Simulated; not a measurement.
The input, for the program:

```yaml
crystal:
  periodic: [false, false, false]
  atoms:
    - {symbol: Si, position_ang: [0.000000, -0.472507, 2.387886]}
    - {symbol: Al, position_ang: [0.000000, -0.408670, -3.925791]}
    - {symbol: H, position_ang: [0.000000, 0.881177, 1.537905]}
basis:
  gaussian: {orbitals: 6-31G, fitting: {mean_field: def2-universal-jkfit}}
magnetization: {spin_polarized: false, initial_magnetization: 2}
correlation: {method: sc_nevpt2, electrons: valence, active_space: {window: {electrons: 6, orbitals: 5}}}
```

```sh
$ dft run in.yaml --threads 1 --pin off --events-out ev --progress --plain --max-ram 2393MiB
```

Output:

```
274 factors; integrals over basis functions are off by at most 1.1e-1 eV
mean field evaluation 1: about -14452.8965 eV, gradient 8.0e0 eV
mean field evaluation 2: about -14447.8170 eV, gradient 1.9e1 eV
mean field evaluation 4: about -14452.6964 eV, gradient 9.7e0 eV
mean field evaluation 8: about -14455.9333 eV, gradient 1.7e-2 eV
mean field evaluation 16: about -14455.9175 eV, gradient 2.2e-2 eV
mean field evaluation 32: about -14455.9181 eV, gradient 8.8e-7 eV
mean field evaluation 64: about -14455.9158 eV, gradient 1.5e-2 eV
mean field evaluation 96: about -14455.9336 eV, gradient 4.7e-3 eV
mean field evaluation 128: about -14455.9167 eV, gradient 2.1e-1 eV
mean field evaluation 160: about -14454.9859 eV, gradient 2.7e0 eV
mean field -14455.93357406 eV, -531.2457602631 hartree, gradient 1.7e-6 eV, S^2 2.000000; 20 other end points of the search recorded, 0 dependent functions left out
reference -14455.93357406 eV, -531.2457602631 hartree; 15, 13 occupied and 13, 15 virtual orbitals, 274 factors
state -14456.46960160 eV, -531.2654589117 hartree
state -14456.46960160 eV, -531.2654589117 hartree; corrected -14457.34333636 eV, -531.2975680719 hartree
state -14456.28083009 eV, -531.2585216867 hartree
state -14456.28083009 eV, -531.2585216867 hartree; corrected -14457.25183329 eV, -531.2942053962 hartree
state -14456.46960160 eV, -531.2654589117 hartree; corrected -14457.34333636 eV, -531.2975680719 hartree
Total energy: -14457.34333636 eV, -531.2975680719 hartree
```

Ran on 1 thread of Intel Xeon Platinum 8259CL, shared host: 4.6 s wall, 0.17 GiB peak host memory.
